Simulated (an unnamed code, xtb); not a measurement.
## C4H5NS: 6 structures ranked

6 gas-phase structures of C4H5NS, from a drawn sample of its isomers (lower ones may exist). Each was relaxed with GFN2-xTB:

A. `Nc1cccs1`, a singlet
B. `Nc1ccsc1`, a singlet
C. `Sc1cc[nH]c1`, a singlet
D. `Cc1cncs1`, a singlet
E. `Cc1cscn1`, a singlet
F. `Cc1nccs1`, a singlet

Question: Estimate their order in r2SCAN-D4/def2-SVP energy at these geometries, lowest first.

Answer: Calculated order at r2SCAN-D4/def2-SVP: F (0.0), E (0.9), D (2.0), B (5.8), A (6.7), C (6.8) kcal/mol. Less than 1 kcal/mol parts F and E; B and A; A and C, so the order within those pairs means little.

Energies above the lowest of each column, in kcal/mol; the last columns are at PBE-D3(BJ)/def2-SVP geometries and were run for some of them only (a dash: not run or not comparable):

```json
{"structure": "F", "GFN2-xTB": "0.0", "HF/STO-3G": "0.0", "r2SCAN-D4/def2-SVP": "0.0", "PBE-D3(BJ)/def2-SVP": "0.0", "CCSD(T)/def2-SVP + ΔMP2/def2-TZVPP": "0.0"}
{"structure": "E", "GFN2-xTB": "0.7", "HF/STO-3G": "0.2", "r2SCAN-D4/def2-SVP": "0.9", "PBE-D3(BJ)/def2-SVP": "0.9", "CCSD(T)/def2-SVP + ΔMP2/def2-TZVPP": "0.2"}
{"structure": "D", "GFN2-xTB": "1.4", "HF/STO-3G": "0.7", "r2SCAN-D4/def2-SVP": "2.0", "PBE-D3(BJ)/def2-SVP": "1.8", "CCSD(T)/def2-SVP + ΔMP2/def2-TZVPP": "1.9"}
{"structure": "B", "GFN2-xTB": "12.8", "HF/STO-3G": "16.0", "r2SCAN-D4/def2-SVP": "5.8", "PBE-D3(BJ)/def2-SVP": "6.3", "CCSD(T)/def2-SVP + ΔMP2/def2-TZVPP": "5.4"}
{"structure": "A", "GFN2-xTB": "13.0", "HF/STO-3G": "15.7", "r2SCAN-D4/def2-SVP": "6.7", "PBE-D3(BJ)/def2-SVP": "7.2", "CCSD(T)/def2-SVP + ΔMP2/def2-TZVPP": "–"}
{"structure": "C", "GFN2-xTB": "4.4", "HF/STO-3G": "16.4", "r2SCAN-D4/def2-SVP": "6.8", "PBE-D3(BJ)/def2-SVP": "–", "CCSD(T)/def2-SVP + ΔMP2/def2-TZVPP": "–"}
```

Every level run on F puts it lowest or level with the lowest. Some further structures that were screened fall inside this span and aren't listed. Flexible structures stand in one conformer each, not always the lowest. Frequencies (GFN2-xTB) were run for B, D, E, F alone. The ΔMP2 step shifts differences by up to 3.3 kcal/mol, which makes them less sure. ΔMP2 is the change of the MP2 energy from the smaller to the larger basis.

Over these structures GFN2-xTB departs from r2SCAN-D4/def2-SVP by 3.3 kcal/mol on average once a common shift is removed. The r2SCAN-D4/def2-SVP energy: about 1.8 s on a shared host (unnamed code).

Hardware used for the timed run behind this: 2 threads of Intel Xeon. The machine was shared, and the unnamed code was a development build.
